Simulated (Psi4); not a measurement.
# CH3NS (SMILES NC=S) at 5 levels

We compute a comparison of 5 runs (HF/STO-3G, B3LYP/6-31G*, DSD-PBEP86/aug-cc-pVDZ, HSE06/aug-cc-pVDZ) of CH3NS. 

The calculation is run with Psi4 1.11.

### 1 The molecule

The species is CH3NS (6 atoms), meant as a singlet with charge 0. As SMILES, `NC=S`. The N1–C2 distance was set to 2.001 Å, away from the relaxed value.

Bond lengths: C2–S3 1.630 Å, N1–H4 1.007 Å, N1–H5 1.005 Å, C2–H6 1.092 Å. Angles: S3–C2–H6 121.3°, H4–N1–H5 119.2°. A long bond or contact: N1–C2 2.001 Å.

### 2 Energy and gradient at HF/STO-3G (run 1)

The input, ch3ns.xyz:

```xyz
6
CH3NS
N     -1.210969    -0.143309    -0.678650
C      0.513110     0.141070     0.297200
S      1.569440    -1.020450     0.735440
H     -1.480619    -1.078689    -0.937770
H     -1.814619     0.624051    -0.916920
H      0.699650     1.192950     0.524900
```

The input, run_ase.py:

```python
import numpy as np
from ase.calculators.psi4 import Psi4
from ase.io import read

atoms = read('ch3ns.xyz')
calc = Psi4(atoms=atoms, method='scf', basis='STO-3G', memory='2200MB', num_threads=1, charge=0, multiplicity=1, label='psi4-calc')
calc.psi4.set_options({'puream': True, 'e_convergence': 1e-09, 'd_convergence': 1e-08, 'scf_type': 'pk'})
atoms.calc = calc

forces = atoms.get_forces()
print(f'energy: {atoms.get_potential_energy():.6f} eV')
print('forces / eV A^-1')
print(np.round(forces, 5))
```

Command:

```
$ python run_ase.py
```

psi4-calc.dat:

```text
[...]
  Running in c1 symmetry.
[...]
  Nuclear repulsion =   83.310066137333123
[...]
  Multiplicity = 1
[...]
  Nalpha       = 16
  Nbeta        = 16
[...]
    Number of basis functions: 22
[...]
   @RHF iter   1:  -485.68470214252397   -1.99971e+00   2.03853e-02 DIIS/ADIIS
[...]
   @RHF iter  12:  -485.84086460280378   -7.38964e-13   4.08304e-09 DIIS
[...]
    Orbital Energies [Eh]
    ---------------------
    Doubly Occupied:
       1A    -90.730189     2A    -15.238012     3A    -11.089831
       4A     -8.638191     5A     -6.269654     6A     -6.268275
       7A     -6.265142     8A     -1.003798     9A     -0.955921
      10A     -0.704166    11A     -0.561007    12A     -0.473488
      13A     -0.401566    14A     -0.330218    15A     -0.268466
      16A     -0.244650
[...]
  @RHF Final Energy:  -485.84086460280378
   => Energetics <=
    Nuclear Repulsion Energy =             83.3100661373331235
    One-Electron Energy =                -839.4167142302003413
    Two-Electron Energy =                 270.2657834900634271
    Total Energy =                       -485.8408646028037765
[...]
 Multipole Moments:
 ------------------------------------------------------------------------------------
     Multipole            Electronic (a.u.)      Nuclear  (a.u.)        Total (a.u.)
 ------------------------------------------------------------------------------------
 L = 1.  Multiply by 2.5417464519 to convert [e a0] to [Debye]
 Dipole X            :          4.1035663           -4.0974749            0.0060914
 Dipole Y            :         -1.8545055            2.1624478            0.3079423
 Dipole Z            :          2.0200832           -1.9801143            0.0399688
 Magnitude           :                                                    0.3105851
[...]
  -Total Gradient:
     Atom            X                  Y                   Z
    ------   -----------------  -----------------  -----------------
       1       -0.156245633420    -0.020808689119    -0.087872073861
       2        0.075957447887     0.079818279583     0.051039093203
       3        0.058764619225    -0.046529125355     0.026542550042
       4       -0.000016024561     0.013489544272     0.001613159410
       5        0.005714367641    -0.016154050155     0.001204314914
       6        0.015825223232    -0.009815959227     0.007472956297
[...]
```

On the terminal:

```text
energy: -13220.403313 eV
forces / eV A^-1
[[ 8.03447e+00  1.07003e+00  4.51856e+00]
 [-3.90589e+00 -4.10442e+00 -2.62454e+00]
 [-3.02180e+00  2.39262e+00 -1.36487e+00]
 [ 8.20000e-04 -6.93660e-01 -8.29500e-02]
 [-2.93840e-01  8.30670e-01 -6.19300e-02]
 [-8.13770e-01  5.04760e-01 -3.84270e-01]]
```

Run time: 1.7 s. Hardware: 1 thread of Intel Xeon Platinum 8488C (Sapphire Rapids), shared host; peak memory 0.19 GiB.

### 3 The energy at B3LYP/6-31G(d) (spherical functions) (run 2)

The input, job.json:

```json
{
 "schema_name": "qcschema_input",
 "schema_version": 1,
 "molecule": {
  "schema_name": "qcschema_molecule",
  "schema_version": 2,
  "symbols": ["N", "C", "S", "H", "H", "H"],
  "geometry": [-2.28839976, -0.27081476, -1.28246263, 0.96963737, 0.26658366, 0.5616266, 2.96581177, -1.92837102, 1.38978018, -2.7979644, -2.03842678, -1.77212847, -3.42913293, 1.17928548, -1.73272768, 1.32214688, 2.25434878, 0.99191724],
  "molecular_charge": 0,
  "molecular_multiplicity": 1,
  "fix_symmetry": "c1",
  "fix_com": true,
  "fix_orientation": true
 },
 "driver": "energy",
 "model": {
  "method": "b3lyp",
  "basis": "6-31G*"
 },
 "keywords": {
  "puream": true,
  "e_convergence": 1e-09,
  "d_convergence": 1e-08,
  "scf_type": "pk",
  "dft_radial_points": 99,
  "dft_spherical_points": 590
 }
}
```

Command:

```
$ psi4 --qcschema job.json -n 1 --memory 2200MB
```

stdout:

```text
[...]
  Running in c1 symmetry.
[...]
  Nuclear repulsion =   83.310066218943334
[...]
  Multiplicity = 1
[...]
  Nalpha       = 16
  Nbeta        = 16
[...]
    Number of basis functions: 52
[...]
   @RKS iter   1:  -492.42796384823686   -4.14530e-01   1.47013e-02 ADIIS/DIIS
[...]
   @RKS iter  14:  -492.71825030807742   -9.66338e-13   3.63758e-09 DIIS
[...]
    Orbital Energies [Eh]
    ---------------------
    Doubly Occupied:
       1A    -88.875366     2A    -14.324543     3A    -10.314991
       4A     -7.951762     5A     -5.914485     6A     -5.912874
       7A     -5.906880     8A     -0.816866     9A     -0.787443
      10A     -0.589946    11A     -0.481666    12A     -0.424177
      13A     -0.381753    14A     -0.327585    15A     -0.251590
      16A     -0.223135
[...]
  @RKS Final Energy:  -492.71825030807742
   => Energetics <=
    Nuclear Repulsion Energy =             83.3100662189433336
    One-Electron Energy =                -842.6425806047234346
    Two-Electron Energy =                 298.0492137938300061
    DFT Exchange-Correlation Energy =     -31.4349497161273348
    Empirical Dispersion Energy =           0.0000000000000000
    VV10 Nonlocal Energy =                  0.0000000000000000
    Total Energy =                       -492.7182503080774154
[...]
 Multipole Moments:
 ------------------------------------------------------------------------------------
     Multipole            Electronic (a.u.)      Nuclear  (a.u.)        Total (a.u.)
 ------------------------------------------------------------------------------------
 L = 1.  Multiply by 2.5417464519 to convert [e a0] to [Debye]
 Dipole X            :        -32.6731232           32.3470638           -0.3260594
 Dipole Y            :         30.2586949          -29.7549302            0.5037647
 Dipole Z            :        -14.2341151           14.1160652           -0.1180499
 Magnitude           :                                                    0.6115794
[...]
```

The result, in JSON:

```text
{
 "driver": "energy",
 "model": {
  "method": "b3lyp",
  "basis": "6-31G*"
 },
 "success": true,
 "return_result": -492.7182503080774,
 "properties": {
  "calcinfo_nbasis": 52,
  "calcinfo_nmo": 52,
  "calcinfo_nalpha": 16,
  "calcinfo_nbeta": 16,
  "calcinfo_natom": 6,
  "nuclear_repulsion_energy": 83.31006621894333,
  "return_energy": -492.7182503080774,
  "scf_one_electron_energy": -842.6425806047234,
  "scf_two_electron_energy": 298.04921379383,
  "scf_xc_energy": -31.434949716127335,
  "scf_dipole_moment": [-0.32605939584743737, 0.5037646893674328, -0.11804991402335929],
  "scf_total_energy": -492.7182503080774,
  "scf_iterations": 14
 }
}
```

It took 9.9 s on 1 thread of Intel Xeon Platinum 8488C (Sapphire Rapids), shared host; peak memory 0.68 GiB.

Runs 3 to 4 aren't shown in full; the table further down has their settings and results.

### 4 Energy and gradient at HSE06/aug-cc-pVDZ (run 5)

The input, ch3ns.json:

```json
{
 "schema_name": "qcschema_input",
 "schema_version": 1,
 "molecule": {
  "schema_name": "qcschema_molecule",
  "schema_version": 2,
  "symbols": ["N", "C", "S", "H", "H", "H"],
  "geometry": [-2.28839976, -0.27081476, -1.28246263, 0.96963737, 0.26658366, 0.5616266, 2.96581177, -1.92837102, 1.38978018, -2.7979644, -2.03842678, -1.77212847, -3.42913293, 1.17928548, -1.73272768, 1.32214688, 2.25434878, 0.99191724],
  "molecular_charge": 0,
  "molecular_multiplicity": 1,
  "fix_symmetry": "c1",
  "fix_com": true,
  "fix_orientation": true
 },
 "driver": "gradient",
 "model": {
  "method": "hse06",
  "basis": "aug-cc-pVDZ"
 },
 "keywords": {
  "puream": true,
  "e_convergence": 1e-09,
  "d_convergence": 1e-08,
  "scf_type": "pk",
  "dft_radial_points": 99,
  "dft_spherical_points": 590
 }
}
```

Command:

```
$ psi4 --qcschema ch3ns.json -n 1 --memory 2200MB
```

stdout:

```text
[...]
  Running in c1 symmetry.
[...]
  Nuclear repulsion =   83.310066218943334
[...]
  Multiplicity = 1
[...]
  Nalpha       = 16
  Nbeta        = 16
[...]
    Number of basis functions: 100
[...]
   @RKS iter   1:  -491.99667853434283   -2.21485e-01   9.98941e-03 DIIS/ADIIS
[...]
   @RKS iter  13:  -492.52007414510859    3.97904e-13   9.53322e-09 DIIS
[...]
    Orbital Energies [Eh]
    ---------------------
    Doubly Occupied:
       1A    -89.057037     2A    -14.387960     3A    -10.367071
       4A     -8.017338     5A     -5.951742     6A     -5.950502
       7A     -5.944390     8A     -0.834391     9A     -0.803469
      10A     -0.598983    11A     -0.485410    12A     -0.430645
      13A     -0.390960    14A     -0.335196    15A     -0.258093
      16A     -0.235401
[...]
  @RKS Final Energy:  -492.52007414510859
   => Energetics <=
    Nuclear Repulsion Energy =             83.3100662189433336
    One-Electron Energy =                -842.2613118974095414
    Two-Electron Energy =                 296.1888544017522804
    DFT Exchange-Correlation Energy =     -29.7576828683946850
    Empirical Dispersion Energy =           0.0000000000000000
    VV10 Nonlocal Energy =                  0.0000000000000000
    Total Energy =                       -492.5200741451085946
[...]
 Multipole Moments:
 ------------------------------------------------------------------------------------
     Multipole            Electronic (a.u.)      Nuclear  (a.u.)        Total (a.u.)
 ------------------------------------------------------------------------------------
 L = 1.  Multiply by 2.5417464519 to convert [e a0] to [Debye]
 Dipole X            :        -32.4662162           32.3470638           -0.1191525
 Dipole Y            :         30.1724252          -29.7549302            0.4174950
 Dipole Z            :        -14.1313669           14.1160652           -0.0153017
 Magnitude           :                                                    0.4344347
[...]
  -Total Gradient:
     Atom            X                  Y                   Z
    ------   -----------------  -----------------  -----------------
       1       -0.080493868656    -0.012983853196    -0.045539251196
       2        0.041789171950     0.042073033875     0.027860961212
       3        0.031824933105    -0.021110865396     0.014862511353
       4       -0.006150082747     0.003606465688    -0.002923676504
       5       -0.002580450656    -0.007103603950    -0.002253560868
       6        0.015601215432    -0.004478194210     0.007988410158
[...]
```

The result, in JSON:

```text
{
 "driver": "gradient",
 "model": {
  "method": "hse06",
  "basis": "aug-cc-pVDZ"
 },
 "success": true,
 "return_result": [-0.08049386865580124, -0.012983853195753597, -0.04553925119554339, 0.041789171950121634, 0.04207303387468626, 0.02786096121160836, 0.03182493310472927, -0.021110865395750245, 0.01486251135334525, -0.00615008274669529, 0.003606465688369198, -0.002923676504438158, -0.0025804506557948192, -0.007103603949863702, -0.0022535608677479585, 0.015601215432342636, -0.004478194209592196, 0.007988410158438555],
 "properties": {
  "calcinfo_nbasis": 100,
  "calcinfo_nmo": 100,
  "calcinfo_nalpha": 16,
  "calcinfo_nbeta": 16,
  "calcinfo_natom": 6,
  "nuclear_repulsion_energy": 83.31006621894333,
  "return_energy": -492.5200741451086,
  "return_gradient": [-0.08049386865580124, -0.012983853195753597, -0.04553925119554339, 0.041789171950121634, 0.04207303387468626, 0.02786096121160836, 0.03182493310472927, -0.021110865395750245, 0.01486251135334525, -0.00615008274669529, 0.003606465688369198, -0.002923676504438158, -0.0025804506557948192, -0.007103603949863702, -0.0022535608677479585, 0.015601215432342636, -0.004478194209592196, 0.007988410158438555],
  "scf_one_electron_energy": -842.2613118974095,
  "scf_two_electron_energy": 296.1888544017523,
  "scf_xc_energy": -29.757682868394685,
  "scf_dipole_moment": [-0.11915245228852456, 0.41749496796703767, -0.015301722248265648],
  "scf_total_energy": -492.5200741451086,
  "scf_total_gradient": [-0.08049386865580124, -0.012983853195753597, -0.04553925119554339, 0.041789171950121634, 0.04207303387468626, 0.02786096121160836, 0.03182493310472927, -0.021110865395750245, 0.01486251135334525, -0.00615008274669529, 0.003606465688369198, -0.002923676504438158, -0.0025804506557948192, -0.007103603949863702, -0.0022535608677479585, 0.015601215432342636, -0.004478194209592196, 0.007988410158438555],
  "scf_iterations": 13
 }
}
```

It took 57 s on 1 thread of Intel Xeon Platinum 8488C (Sapphire Rapids), shared host; peak memory 1.1 GiB.

### 5 The series

```tsv
run	level	task	integration grid	energy (Eh)	dipole moment (D)	HOMO energy (eV)	LUMO energy (eV)	wall time
1	HF/STO-3G	gradient	–	-485.840865	0.79	-6.66	5.39	1.7 s
2	B3LYP/6-31G* (spherical functions)	energy	99 radial × 590 angular	-492.718250	1.55	-6.07	-2.44	9.9 s
3	B3LYP/6-31G* (Cartesian functions)	gradient	99 radial × 590 angular	-492.723065	1.54	-6.07	-2.45	11 s
4	DSD-PBEP86/aug-cc-pVDZ (density fitting for correlation)	energy	99 radial × 590 angular	-492.238123	–	-9.02	-0.58	22 s
5	HSE06/aug-cc-pVDZ	gradient	99 radial × 590 angular	-492.520074	1.10	-6.41	-3.07	57 s
```

### 6 Summary of results

| quantity | value |
| --- | --- |
| run 5: total energy | -492.52007 Eh |
| run 5: dipole moment | 1.10 D |
| run 5: HOMO energy | -6.41 eV |
| run 5: LUMO energy | -3.07 eV |
| run 5: HOMO–LUMO gap | 3.34 eV |
| run 5: largest force on an atom | 4.802 eV/Å |

Over runs 1, 2, 3, 5 the dipole moment (its size) runs from 0.79 D (HF/STO-3G) to 1.55 D (B3LYP/6-31G*). The two ends differ in method and basis. The HOMO–LUMO gap runs from 3.34 eV (HSE06/aug-cc-pVDZ) to 12.05 eV (HF/STO-3G). Totals of different functionals can't be ranked against each other. In run 1 the basis is minimal, so the values are rough. All runs together took 1.7 min, the longest 57 s.
